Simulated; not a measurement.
# H$_{2}$B–B, singlet: the ladder up to full CI

Geometry: a point of a stretch scan, not a stationary point.

```yaml
atoms:
  - { symbol: B, position_ang: [0.0000, -0.0512, 0.7217] }
  - { symbol: B, position_ang: [0.0000, -0.0512, -1.0407] }
  - { symbol: H, position_ang: [0.0000, 2.1729, 2.0761] }
  - { symbol: H, position_ang: [0.0000, -1.0752, 1.3453] }
```

Basis 6-31G. Correlated methods freeze the noble-gas cores, which leaves 8 electrons in 20 orbitals. Prefix R: restricted or restricted open-shell reference. Active spaces: valence = (8e, 10o) chosen from the atoms' valence shells.

Full CI is exact within this basis and frozen core; it isn't the basis-set limit.

- UHF ⟨S²⟩: 1.648
- ⟨S²⟩ of the determinant under UCCSD: 1.811
- T1 diagnostic (RCCSD): 0.0473
- largest doubles amplitude (RCCSD): 0.412

**Question.** From what is known of these methods and the diagnostics, rank them by the size of their error in total energy against full CI in 6-31G, smallest first (an estimate: the text doesn't fix the numbers).
A. MRCISD (valence space)
B. CISD
C. NEVPT2 (valence space)
D. RCCSD
E. RMP2

**Answer.** A (1.8 kJ/mol), C (21.4 kJ/mol), D (25.3 kJ/mol), B (82.8 kJ/mol), E (197.6 kJ/mol).

All errors are against full CI in 6-31G. Within each family the higher level lies nearer, as is usual though not guaranteed.

The full-CI state has the irrep A' of Cs, in the program's axes.

Its occupations show that no single determinant describes this state well.

Natural occupations of full CI about the gap: 1.967 1.947 1.819 1.523 0.466 0.097 0.088 0.024 0.022 0.021; effectively unpaired electrons, Σ n²(2−n)², 1.23.

Cost: 23 timed runs behind this (inputs of 4 atoms) took 0.57 s to 3.7 min of wall time each (median 8.5 s), on one thread of Arm Neoverse N1. Launch command: `dft run in.yaml --threads 1 --pin off --events-out ev --progress --plain --max-ram 2393MiB`. The hosts were shared, and the program was a development build.
